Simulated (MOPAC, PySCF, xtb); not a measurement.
Dimer: NH3 (SMILES N) (first 4 atoms) with C2H4 (SMILES C=C); geometry from B3LYP-D3(BJ)/def2-TZVP.
(charge 0, multiplicity 1):
```tsv
atom	x (Å)	y (Å)	z (Å)
N	0.1230	-0.0871	-0.1661
H	0.3289	0.7078	-0.7604
H	0.7236	-0.8490	-0.4598
H	-0.8335	-0.3655	-0.3544
C	-0.4354	-0.3096	4.1403
C	0.3588	0.4238	3.3729
H	-1.1262	-1.0290	3.7157
H	-0.4311	-0.2251	5.2209
H	1.0471	1.1409	3.8068
H	0.3519	0.3355	2.2916
```

Counterpoise-corrected where a basis set is named; no monomer relaxation. Rows marked so take none.

Rows in 6-31G* carry no dispersion term and start afresh at each structure (6-31G* with six Cartesian d functions). MP2/6-31G* freezes PySCF's default core. The state that PM7 reach isn't checked; PM7 holds dispersion and hydrogen-bond terms.

The values were computed with MOPAC for PM7 (differences of heats of formation); PySCF for 6-31G* rows; xtb for the GFN methods. 

What interaction energy does PM7 give?

-6 kJ/mol
